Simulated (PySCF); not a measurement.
# How good is the calculation?

Structure with atom numbers: `[CH3:1][CH2:2][NH:3][C:4]([CH3:5])=[O:6]`. Each H is labelled by its parent atom.

What is known from experiment: δ $^{13}$C C2 34.4; C1 14.6; δ $^{1}$H H(C2) 3.26; H(C1) 1.14 ppm (measured; solution, not stated per compound (mostly CDCl3 or CCl4); Pretsch, Buehlmann, Badertscher, Structure Determination of Organic Compounds, 4th ed. (2009)).

All values are calculated (PySCF 2.14.0 with density-fitted response routines): shielding tensors at PBE0/pcSseg-1 (GIAO), PBE0-D3(BJ)/def2-SVP structure. Single conformer, fast rotation and ring inversion assumed for equivalent nuclei, gas phase, non-relativistic.

Question: What does the calculation give, and how does it compare?

Answer: 
Reference values: measured (solution, not stated per compound (mostly CDCl3 or CCl4); Pretsch, Buehlmann, Badertscher, Structure Determination of Organic Compounds, 4th ed. (2009)).
```csv
atoms,quantity,reference,computed,"computed, scaled"
C2,δ $^{13}$C,34.4,34.1,32.3
C1,δ $^{13}$C,14.6,18.0,16.7
H(C2),δ $^{1}$H,3.26,3.24,3.28
H(C1),δ $^{1}$H,1.14,0.97,1.13
```

Computed shifts are σ(ref) − σ with the named reference compound (TMS for H and C) calculated as an isolated molecule at the same level. The measured values may be among those fitted. Scaled to experiment by linear calibration (H and C: mostly CDCl3 data, vs TMS): $^{13}$C: δ = 177.62 − 0.967σ (rms 1.9 ppm, 903 shifts, 2.3 ppm with the 23 outliers that the fit left out); $^{1}$H: δ = 29.91 − 0.950σ (rms 0.21 ppm, 511 shifts, 0.22 ppm with the 3 outliers that the fit left out). Occasional misses reach two or three times the rms, and more in compound classes unlike the fitted ones. Hydrogens on heteroatoms aren't scaled, only referred to computed TMS.

Question: How far are the unscaled $^{13}$C shifts from the references?

Answer: Mean signed difference +1.55 ppm, mean absolute 1.85 ppm over 2 comparisons; the largest is +3.4 ppm at C1 (methyl carbon).

Question: How far are the unscaled $^{1}$H shifts from the references?

Answer: Mean signed difference -0.09 ppm, mean absolute 0.09 ppm over 2 comparisons; the largest is -0.17 ppm at H(C1) (hydrogen on a methyl carbon).

4 of the 8 published NMR values on file for this molecule are compared.

The protons averaged at δ 3.24 differ by 1.8 ppm in this conformer, so that average is uncertain.

Cost: the PBE0/pcSseg-1 NMR shielding run behind this (15 atoms in its input) took 21 s (wall time) on one thread (processor not recorded).
